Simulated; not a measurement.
A run for the program: R-PBE/def2-TZVPPD on ethylamine (SMILES CCN) with ghost functions, monomers drawn apart or pushed together. Files ending in .json are basis or fitting sets from the Basis Set Exchange.

Input:
```yaml
crystal:
  periodic: [false, false, false]
  atoms:
    - {symbol: C, position_ang: [-0.10145587, -1.26816376, 0.12050989]}
    - {symbol: C, position_ang: [0.51858702, 0.11875551, 0.17464902]}
    - {symbol: N, position_ang: [-0.22630885, 0.97907183, 1.09947903]}
    - {symbol: H, position_ang: [0.45784903, -1.91651162, -0.55588580]}
    - {symbol: H, position_ang: [-0.10804700, -1.72614843, 1.11011052]}
    - {symbol: H, position_ang: [-1.13235719, -1.22134083, -0.24107425]}
    - {symbol: H, position_ang: [0.57579304, 0.53190469, -0.84224428]}
    - {symbol: H, position_ang: [1.54264839, 0.04593266, 0.54787486]}
    - {symbol: H, position_ang: [0.16021103, 1.91573653, 1.11588267]}
    - {symbol: H, position_ang: [-1.19440730, 1.06418942, 0.80918744]}
basis:
  gaussian:
    orbitals: def2-TZVPPD.json
    ghost_atoms:
      - {symbol: O, position_ang: [0.96900526, -0.51864683, 3.91179043]}
      - {symbol: C, position_ang: [-0.00605657, 0.05361825, 4.17571336]}
      - {symbol: O, position_ang: [-0.97158838, 0.59794962, 4.51805755]}
hamiltonian:
  xc: {name: PBE}
scf: {lower_state_search: off}
```

Output:

```
Functional definition: PBE
[...]
these checks for a lower state are left out or cut short: stability, starts, cluster_reference, orbital_swaps, neighbouring_geometries, increment
integrals: 0.32 GiB planned
1460 factors; their error is unknown
mean field: 1.47 GiB planned
mean field evaluation 1: about -3660.5439 eV, gradient 8.0e1 eV
mean field evaluation 2: about -3611.0530 eV, gradient 1.5e2 eV
mean field evaluation 4: about -3674.2040 eV, gradient 1.6e1 eV
mean field evaluation 8: about -3674.7303 eV, gradient 2.9e-1 eV
mean field evaluation 16: about -3674.6959 eV, gradient 2.0e-4 eV
mean field -3674.69590094 eV, -135.0425835611 hartree, gradient 1.5e-6 eV, S^2 0.000000; 0 other end points of the search recorded, 0 dependent functions left out
reference -3674.69595424 eV, -135.0425855201 hartree; 13, 13 occupied and 334, 334 virtual orbitals, 1460 factors
Total energy: -3674.69595424 eV, -135.0425855201 hartree
Checks for a lower state left out: stability, starts, cluster_reference, orbital_swaps, neighbouring_geometries, increment
```

The run converged.

Cost: roughly 4 core-seconds.
